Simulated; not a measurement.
System: Cl, charge 0, doublet.

Quantity: first ionisation energy (Cl+ (triplet) against Cl (doublet)), in eV. UHF or UKS for unpaired electrons; spin-orbit terms are left out. CBS(X,Y): correlation extrapolated as X^-3, Hartree-Fock from the larger set. A bracket is a step between two methods taken in the basis named. The functionals are non-relativistic, so their misses hold any scalar relativity. Double hybrids freeze cores in their MP2 part. '+ core + X2C': CCSD(T) terms for core correlation (cc-pwCVTZ, 1s frozen past Ne) and scalar relativity (cc-pVTZ-DK). Full CI freezes restricted core orbitals, also for open shells; the composite that ends in it estimates full CI at the basis-set limit.

Measured: 12.97 eV (NIST values in pymatgen's periodic table), between the lowest fine-structure levels.

What does PBE/def2-TZVPD give here, and how do the other levels compare?

PBE gives 12.98 eV, 0.01 eV above it. Errors of the others: B3LYP/def2-TZVPD 0.10; PBE0/def2-TZVPD -0.01; wB97M-V/def2-TZVPD 0.01; B2PLYP/def2-TZVPD -0.08; CCSD(T)/CBS(aug-cc-pV(T+d)Z,aug-cc-pV(Q+d)Z) + core + X2C 0.02; CCSD(T)/CBS(aug-cc-pV(T+d)Z,aug-cc-pV(Q+d)Z) + [CCSDT(Q) - CCSD(T)]/aug-cc-pV(Q+d)Z + [FCI - CCSDT(Q)]/aug-cc-pV(D+d)Z + core + X2C 0.02 eV. Nearer than PBE: none.
